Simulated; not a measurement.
## Molecular dynamics of C3H8N2O

Input file:

```yaml
crystal:
  periodic: [false, false, false]
  atoms:
    - { symbol: H, position_ang: [-0.9875, 0.6992, -1.2092] }
    - { symbol: O, position_ang: [-0.8828, 0.5494, 0.058] }
    - { symbol: C, position_ang: [0.175, -0.1272, 0.2706] }
    - { symbol: C, position_ang: [0.5255, -0.4516, 1.6719] }
    - { symbol: C, position_ang: [-0.1973, -0.0258, 2.6966] }
    - { symbol: "N", position_ang: [0.9387, -0.5272, -0.706] }
    - { symbol: H, position_ang: [0.4112, -0.1345, -1.8784] }
    - { symbol: "N", position_ang: [-0.5942, 0.5168, -2.4752] }
    - { symbol: H, position_ang: [1.4131, -1.0543, 1.8119] }
    - { symbol: H, position_ang: [0.0523, -0.2564, 3.7189] }
    - { symbol: H, position_ang: [-1.077, 0.5732, 2.5233] }
    - { symbol: H, position_ang: [1.7644, -1.0615, -0.4825] }
    - { symbol: H, position_ang: [-1.2069, -0.0556, -3.0329] }
    - { symbol: H, position_ang: [-0.3344, 1.3555, -2.9671] }
magnetization:
  spin_polarized: true
basis:
  gaussian: { orbitals: STO-3G }
hamiltonian:
  xc: pbe0
  dispersion: d4
md:
  timestep: 0.5
  n_steps: 150
  ensemble: nve
  temperature: 600.0
  initial_velocities: maxwell_boltzmann
  seed: 308079
```

Launched with:

```bash
$ dft run input.yaml --threads 1 --pin off --max-ram 2048MiB --backend cpu --events-out ev --progress --plain --runs-dir out
```

It starts from a rough guess of a transition structure, not a stationary point.

Output, in part (step lines, the closing report, with atoms numbered from 0):

```
md step     0: t =     0.00 fs  T =   600.0 K  F+E_penalty+E_count = -8151.40833062 eV  E_kin = 0.930672 eV  conserved = -8150.47765863 eV  (29 SCF iters)
[... lines left out ...]
Total energy: -8151.24002645 eV, -299.5525458631 hartree
Atom 0 at    -0.941957     0.624022    -1.458454 Å, force    -0.210948    -0.404976     0.352336 eV/Å
Atom 1 at    -0.973007     0.488028     0.095843 Å, force    -0.167724    -0.501107    -0.870814 eV/Å
Atom 2 at     0.076915    -0.238925     0.326155 Å, force     0.887670     1.885512    -4.460006 eV/Å
Atom 3 at     0.595887    -0.331519     1.660028 Å, force     0.859272    -1.921970     1.563268 eV/Å
Atom 4 at    -0.172886     0.025569     2.670883 Å, force     0.620480    -0.714429     2.805175 eV/Å
Atom 5 at     0.898894    -0.598274    -0.761732 Å, force    -0.415622     0.757415    -1.834676 eV/Å
Atom 6 at     0.561683    -0.109502    -1.825117 Å, force    -0.316695    -1.596968     2.003872 eV/Å
Atom 7 at    -0.484483     0.565309    -2.468257 Å, force     0.787508     2.190028     1.218281 eV/Å
Atom 8 at     1.538540    -0.885167     1.825574 Å, force    -0.302506     0.317026    -0.008320 eV/Å
Atom 9 at     0.158120    -0.292798     3.684567 Å, force    -0.275722     0.794878    -0.384212 eV/Å
Atom 10 at    -1.140580     0.509634     2.607654 Å, force    -0.361966     0.136284    -0.445685 eV/Å
Atom 11 at     1.766011    -1.189960    -0.712235 Å, force    -0.540064     0.311306     0.880031 eV/Å
Atom 12 at    -1.218691     0.397656    -3.181399 Å, force    -0.249134    -0.274742    -0.434947 eV/Å
Atom 13 at    -0.188514     1.587719    -2.593360 Å, force    -0.314548    -0.978258    -0.384303 eV/Å
Dipole moment:     0.111759     0.047564    -0.233579 e Å
```

The steps, from the saved trajectory:

| time (fs) | T (K) | potential energy less start (eV) | conserved less start (meV/atom) |
| --- | --- | --- | --- |
| 0 | 600 | 0.000 | 0.00 |
| 2.5 | 593 | 0.010 | -0.07 |
| 5 | 507 | 0.144 | 0.03 |
| 7.5 | 521 | 0.121 | -0.13 |
| 10 | 474 | 0.196 | 0.03 |
| 12.5 | 535 | 0.100 | -0.10 |
| 15 | 491 | 0.168 | -0.05 |
| 17.5 | 478 | 0.189 | 0.03 |
| 20 | 587 | 0.015 | -0.30 |
| 22.5 | 448 | 0.237 | 0.14 |
| 25 | 686 | -0.137 | -0.24 |
| 27.5 | 555 | 0.071 | 0.12 |
| 30 | 511 | 0.138 | -0.07 |
| 32.5 | 355 | 0.381 | 0.07 |
| 35 | 403 | 0.305 | -0.04 |
| 37.5 | 607 | -0.013 | -0.19 |
| 40 | 615 | -0.022 | 0.04 |
| 42.5 | 655 | -0.087 | -0.11 |
| 45 | 560 | 0.065 | 0.17 |
| 47.5 | 685 | -0.136 | -0.27 |
| 50 | 567 | 0.051 | 0.02 |
| 52.5 | 506 | 0.142 | -0.23 |
| 55 | 312 | 0.450 | 0.17 |
| 57.5 | 453 | 0.228 | -0.03 |
| 60 | 534 | 0.101 | -0.06 |
| 62.5 | 550 | 0.078 | 0.01 |
| 65 | 707 | -0.170 | -0.29 |
| 67.5 | 528 | 0.114 | 0.10 |
| 70 | 587 | 0.016 | -0.27 |
| 72.5 | 421 | 0.281 | 0.24 |
| 75 | 490 | 0.168 | -0.22 |

All steps were run. The conserved energy stayed within 0.4 meV per atom of its start (net change -0.22 meV per atom), so the integration is sound. A run of 0.075 ps of so small a system gives no equilibrium averages. The orbitals were unrestricted but ended closed-shell. Limits of this set-up: minimal basis.

The planned step would form N6–H7, H1–N8 and break H1–O2, H7–N8. These pairs go: N6–H7 1.34 → 1.22 Å, H1–N8 1.34 → 1.11 Å, H1–O2 1.28 → 1.56 Å, H7–N8 1.34 → 1.40 Å. In the last frame they stand as after the step (other bonds may differ from the relaxed reactants and products). These pairs come and go: their bonding changes 14 times, last at 64 of 75 fs, so the outcome isn't settled. It ends as C3H5NO + H3N. Pairs count as bonded within 1.25 times the sum of covalent radii (0.12 Å more for H–H).

Last frame:

```xyz
14
Properties=species:S:1:pos:R:3
H -0.942 0.624 -1.458
O -0.973 0.488 0.096
C 0.077 -0.239 0.326
C 0.596 -0.332 1.660
C -0.173 0.026 2.671
N 0.899 -0.598 -0.762
H 0.562 -0.110 -1.825
N -0.484 0.565 -2.468
H 1.538 -0.885 1.826
H 0.158 -0.293 3.685
H -1.141 0.510 2.608
H 1.766 -1.190 -0.712
H -1.219 0.398 -3.181
H -0.189 1.588 -2.593
```

The run took 18 min on 1 thread of Arm Neoverse N1, on a shared host, peak memory 0.15 GiB.
